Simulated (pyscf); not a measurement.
One hydrogen abstraction on the doublet surface with elements of a group swapped. ωB97M-D3(BJ)/def2-TZVP, kJ/mol, from the separated reactants. Optimised with ωB97X-D3(BJ)/def2-SVP in PySCF.

```tsv
step	barrier	reaction energy	imaginary mode (i cm⁻¹)
H₃C–Ga(CH₃)–NH• + H₂ -> H₃C–Ga(CH₃)–NH₂ + H•	26.8	-45.2	1055
[H₃C–Al(CH₃)–NH]• + H₂ -> H₃C–Al(CH₃)–NH₂ + H•	[?]	[?]	985
```

What belongs in the gaps?


- [H₃C–Al(CH₃)–NH]• + H₂ -> H₃C–Al(CH₃)–NH₂ + H•, barrier: 26.3
- [H₃C–Al(CH₃)–NH]• + H₂ -> H₃C–Al(CH₃)–NH₂ + H•, reaction energy: -53.0

Each row is the saddle that its search found. Elements up to Kr have no core potential and no relativistic terms here.
